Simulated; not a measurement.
Input (RPA@PBE/cc-pVQZ):

Input:
```yaml
crystal:
  periodic: [false, false, false]
  atoms:
    - {symbol: N, position_ang: [-0.00000000, -0.00000000, -0.12998002]}
    - {symbol: H, position_ang: [0.00000000, 0.00000000, 0.90986017]}
basis:
  gaussian:
    orbitals: cc-pVQZ
hamiltonian:
  xc: pbe
magnetization: {spin_polarized: false}
correlation: {method: rpa, electrons: outside_noble_gas}
```

From its output:

```
integrals: 0.03 GiB planned
503 factors; integrals over basis functions are off by at most 9.6e-4 eV
mean field: 0.18 GiB planned
mean field evaluation 1: about -1497.6273 eV, gradient 2.5e1 eV
mean field evaluation 2: about -1497.6246 eV, gradient 2.5e1 eV
mean field evaluation 4: about -1498.9646 eV, gradient 6.3e0 eV
mean field evaluation 8: about -1498.8584 eV, gradient 1.0e1 eV
mean field evaluation 16: about -1499.0234 eV, gradient 1.1e-6 eV
mean field evaluation 32: about -1499.0234 eV, gradient 9.1e-7 eV
mean field -1499.02341726 eV, -55.0880945098 hartree, gradient 1.7e-6 eV, S^2 0.000000; 4 other end points of the search recorded, 0 dependent functions left out; unrestricted orbitals would lower it
unrestricted determinant -1495.38398583 eV, -54.9543478717 hartree, S^2 1.0115
1 core orbitals not correlated
reference -1493.11496040 eV, -54.8709627250 hartree; 3, 3 occupied and 81, 81 virtual orbitals, 503 factors
Unfinished report: …
Error: the energy between an occupied orbital and the lowest state that it is excited into in its spin channel is -1.0008 eV and must be positive: a state without a gap has no random-phase energy
```

The run stopped with an error before any RPA correlation energy was computed. NH was run as a restricted closed-shell singlet, although its ground state is a triplet. With one of the two π orbitals doubly filled and the other empty, the lowest empty PBE level lies 1.0 eV below the highest filled one, and RPA needs a positive gap.
